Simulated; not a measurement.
The C1–O2 bond of CH2O (SMILES C=O) is stretched (multiplicity 1, the rest rigid).
Geometry at rest (charge 0, multiplicity 1):
```xyz
4

C     -0.517     0.098     0.000
O      0.661    -0.126    -0.001
H     -1.269    -0.714     0.001
H     -0.919     1.130     0.001
```

Cores are frozen in the correlated methods.

Run with an electronic-structure code (Gaussian orbitals). Each number belongs to the level named beside it.

Natural occupations of CASSCF(4,4)/cc-pVDZ:

```csv
R (Å),occupations
1.199,1.980 1.934 0.066 0.020
2.098,1.693 1.387 0.613 0.308
3.836,1.040 1.006 0.994 0.960
```

Question: Count the electrons that have left the 2 most occupied orbitals, and the effectively unpaired electrons Σ min(n, 2 − n).

Answer: 
- R = 1.199 Å: 0.09 electrons in the weakly occupied orbitals, 0.17 unpaired
- R = 2.098 Å: 0.92 electrons in the weakly occupied orbitals, 1.84 unpaired
- R = 3.836 Å: 1.95 electrons in the weakly occupied orbitals, 3.91 unpaired
Each bonding pair that breaks into one electron on either fragment adds two; pairs that stay whole add only the little that their own correlation moves into empty orbitals.

The program is a code for electronic structure.
